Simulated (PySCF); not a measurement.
# One shape, several levels: singlet H2NO+

Aim: a comparison of 6 runs (BCCD(T)/STO-3G, CCSDT(Q)/STO-3G, CCSDTQ/STO-3G, NEVPT2(12,10)/STO-3G, NEVPT2(2,2)/STO-3G, QCISD(T)/STO-3G) of singlet H2NO+. Input form: a Python script.

Program for the calculation: PySCF 2.14.0.

12 further runs of the same task are left out: 3 that didn't finish, 9 set aside as unsound or not needed.

## Step 1: The system as given

The species is H2NO+ (4 atoms), meant as a singlet with charge +1. As SMILES of the parent species, `N[O]`. The coordinates come from a GFN2-xTB relaxation. That shape belongs to the parent species and isn't relaxed for this state.

Bond lengths: N1–O2 1.277 Å, N1–H3 1.017 Å, N1–H4 1.017 Å. Angles: O2–N1–H3 118.4°, O2–N1–H4 118.4°, H3–N1–H4 119.4°.

## Step 2: The energy at BCCD(T)/STO-3G (run 1)

Input file job.py:

```python
from pyscf import gto, cc
from pyscf.cc.bccd import bccd_kernel_

mol = gto.M(
    atom=[
    ('N', (-0.015110, 0.041110, -0.107550)),
    ('O', (0.804330, 0.357230, 0.819800)),
    ('H', (-0.968410, 0.390510, -0.050090)),
    ('H', (0.179190, -0.788850, -0.662160)),
],
    charge=1,
    max_memory=1860,
    basis='sto-3g',
    verbose=3,
)

mf = mol.RHF()
mf.conv_tol = 1e-10
mf.kernel()
if not mf.converged:
    mf = mf.newton().run(mf.mo_coeff, mf.mo_occ)

mycc = cc.CCSD(mf, frozen=2).run()
mycc = bccd_kernel_(mycc, diis=True)
e_t = mycc.ccsd_t()
e_tot = mycc.e_tot + e_t
print('Final energy', e_tot)
```

Run with:

```console
OMP_NUM_THREADS=1 python job.py
```

What it wrote:

```text
converged SCF energy = -128.386268890567
E(CCSD) = -128.5533223773597  E_corr = -0.1670534867925737
BCCD loop starts.

[... 23 lines left out ...]
CCSD converged
[... 26 lines left out ...]
CCSD converged
[... 23 lines left out ...]
CCSD converged
[... 3 lines left out ...]
Final energy -128.55599276934439
```

Wall time 1.3 s (1 thread of Arm Neoverse V1, shared host); peak memory 0.12 GiB.

## Step 3: The energy at CCSDT(Q)/STO-3G (run 2)

Input file run.py:

```python
from pyscf import gto, scf, cc

mol = gto.M(
    atom=[
    ('N', (-0.015110, 0.041110, -0.107550)),
    ('O', (0.804330, 0.357230, 0.819800)),
    ('H', (-0.968410, 0.390510, -0.050090)),
    ('H', (0.179190, -0.788850, -0.662160)),
],
    charge=1,
    max_memory=1860,
    verbose=3,
    basis='sto-3g',
)

hf = scf.RHF(mol)
hf.conv_tol = 1e-10
hf.kernel()
if not hf.converged:
    hf = hf.newton().run(hf.mo_coeff, hf.mo_occ)

mycc = cc.CCSDT(hf, frozen=2)
mycc.kernel()
e_bracket, e_q = mycc.ccsdt_q()
e_final = mycc.e_tot + e_q
print('E(%s) = %.9f' % ('CCSDT(Q)', e_final))
```

Run with:

```console
OMP_NUM_THREADS=1 python run.py
```

What it wrote:

```text
converged SCF energy = -128.386268890567
_make_eris_incore_RCCSDT

WARN: A large `blksize` is being used, which may cause large memory consumption
      for storing contraction intermediates. If memory is sufficient, consider using
      `pyscf.cc.rccsdt_highm.RCCSDT` instead.

WARN: A large `blksize_oovv` is being used, which may cause large memory consumption
      for storing contraction intermediates. If memory is sufficient, consider using
      `pyscf.cc.rccsdt_highm.RCCSDT` instead.

WARN: A large `blksize_oooo` is being used, which may cause large memory consumption
      for storing contraction intermediates. If memory is sufficient, consider using
      `pyscf.cc.rccsdt_highm.RCCSDT` instead.

RCCSDT converged
E(RCCSDT) = -128.5569070220062   E_corr = -0.1706381314391485
E_corr(same-spin) = -0.0190013429480857
E_corr(oppo-spin) = -0.151636788491063
_make_eris_incore_RCCSDT
E(CCSDT(Q)) = -128.557832726
```

It took 1.3 s on 1 thread of Arm Neoverse V1, shared host; peak memory 0.1 GiB.

Run 3 isn't shown in full; the table further down has it.

## Step 4: A single-point energy at NEVPT2(12,10)/STO-3G (run 4)

Input file job.py:

```python
import numpy
from pyscf import gto, scf, mp, mcscf, mrpt

molecule = gto.M(
    atom='''
N   -0.015110   0.041110  -0.107550
O    0.804330   0.357230   0.819800
H   -0.968410   0.390510  -0.050090
H    0.179190  -0.788850  -0.662160
''',
    verbose=3,
    basis='sto-3g',
    spin=0,
    charge=1,
    max_memory=1860,
)

hf = scf.RHF(molecule)
hf.conv_tol = 1e-10
hf.kernel()
if not hf.converged:
    hf = hf.newton().run(hf.mo_coeff, hf.mo_occ)

pt = mp.MP2(scf.addons.convert_to_uhf(hf)).run()
noons, natorbs = mcscf.addons.make_natural_orbitals(pt)
print('natural occupations', numpy.round(noons[:40], 4))
cas = mcscf.CASSCF(hf, 10, 12)
cas.fix_spin_(ss=0.0)
cas.natorb = True
cas.kernel(natorbs)
e_pt2 = mrpt.NEVPT(cas).kernel()
e_final = cas.e_tot + e_pt2
print(f'total energy: {e_final:.8f} hartree')
```

Run with:

```console
OMP_NUM_THREADS=1 python job.py
```

What it wrote:

```text
converged SCF energy = -128.386268890567
E(UMP2) = -128.526958150338  E_corr = -0.140689259771337
E(SCS-UMP2) = -128.532725019833  E_corr = -0.146456129265683
natural occupations [2.     2.     1.9961 1.9957 1.9904 1.9882 1.966  1.9204 0.0853 0.0351
 0.0124 0.0104]
CASSCF energy = -128.558117889989
CASCI E = -128.558117889989  E(CI) = -47.0307655571368  S^2 = 0.0000000
Sr    (-1)',   E = -0.00000000000000
Si    (+1)',   E = -0.00014387039929
Sijrs (0)  ,   E = 0.00000000000000
Sijr  (+1) ,   E = -0.00000000000000
Srsi  (-1) ,   E = -0.00000000000000
Srs   (-2) ,   E = 0.00000000000000
Sij   (+2) ,   E = -0.00006887161270
Sir   (0)' ,   E = -0.00000000000000
Nevpt2 Energy = -0.000212742011985
total energy: -128.55833063 hartree
```

It took 26 s on 1 thread of Arm Neoverse V1, shared host; peak memory 0.16 GiB.

Run 5 isn't shown in full; the table further down has it.

## Step 5: A single-point energy at QCISD(T)/STO-3G (run 6)

Input file geometry.xyz:

```xyz
4
H2NO
N     -0.015110     0.041110    -0.107550
O      0.804330     0.357230     0.819800
H     -0.968410     0.390510    -0.050090
H      0.179190    -0.788850    -0.662160
```

Input file run.py:

```python
from pyscf import gto, scf, cc

system = gto.M(
    atom='geometry.xyz',
    spin=0,
    charge=1,
    basis='sto-3g',
    max_memory=1860,
    verbose=4,
)

mf = scf.RHF(system)
mf.conv_tol = 1e-10
mf.kernel()
if not mf.converged:
    mf = mf.newton().run(mf.mo_coeff, mf.mo_occ)

mycc = cc.QCISD(mf, frozen=2)
mycc.kernel()
e_t = mycc.qcisd_t()
e_final = mycc.e_tot + e_t
print('E = %.10f Eh' % e_final)
```

Run with:

```console
OMP_NUM_THREADS=1 python run.py
```

What it wrote:

```text
PySCF version 2.14.0

[... 58 lines left out ...]
converged SCF energy = -128.386268890567
[... 11 lines left out ...]
Init t2, MP2 energy = -128.526584862874  E_corr(MP2) -0.14031597230688
[... 12 lines left out ...]
QCISD converged
[... 2 lines left out ...]
E = -128.5562852302 Eh
```

Wall time 0.83 s (1 thread of Arm Neoverse V1, shared host); peak memory 0.1 GiB.

## Step 6: Overview of the runs

| run | level | frozen core orbitals | active selection | energy (Eh) | correlation energy (mEh) | wall time |
| --- | --- | --- | --- | --- | --- | --- |
| 1 | BCCD(T)/STO-3G | 2 | – | -128.555993 | -169.7 | 1.3 s |
| 2 | CCSDT(Q)/STO-3G | 2 | – | -128.557833 | -171.6 | 1.3 s |
| 3 | CCSDTQ/STO-3G | 2 | – | -128.558027 | -171.8 | 4.8 s |
| 4 | NEVPT2(12,10)/STO-3G | – | mp2 natural orbitals | -128.558331 | – | 26 s |
| 5 | NEVPT2(2,2)/STO-3G | – | mp2 natural orbitals | -128.535051 | – | 0.99 s |
| 6 | QCISD(T)/STO-3G | 2 | – | -128.556285 | -170.0 | 0.83 s |

## Step 7: Summary of results

| quantity | value |
| --- | --- |
| run 6: total energy | -128.55629 Eh |
| run 6: HOMO energy (Hartree–Fock orbitals) | -22.87 eV |
| run 6: LUMO energy (Hartree–Fock orbitals) | -6.40 eV |
| run 6: HOMO–LUMO gap (Hartree–Fock orbitals) | 16.47 eV |
| run 6: correlation energy (2 core orbitals frozen) | -170.0 mEh |
| run 6: (T) correction | -2.03 mEh |
| run 6: T1 diagnostic | 0.026 |

In runs 1, 2, 3, 4, 5, 6 the basis is minimal, so the values are rough. All runs together took 36 s, the longest 26 s.
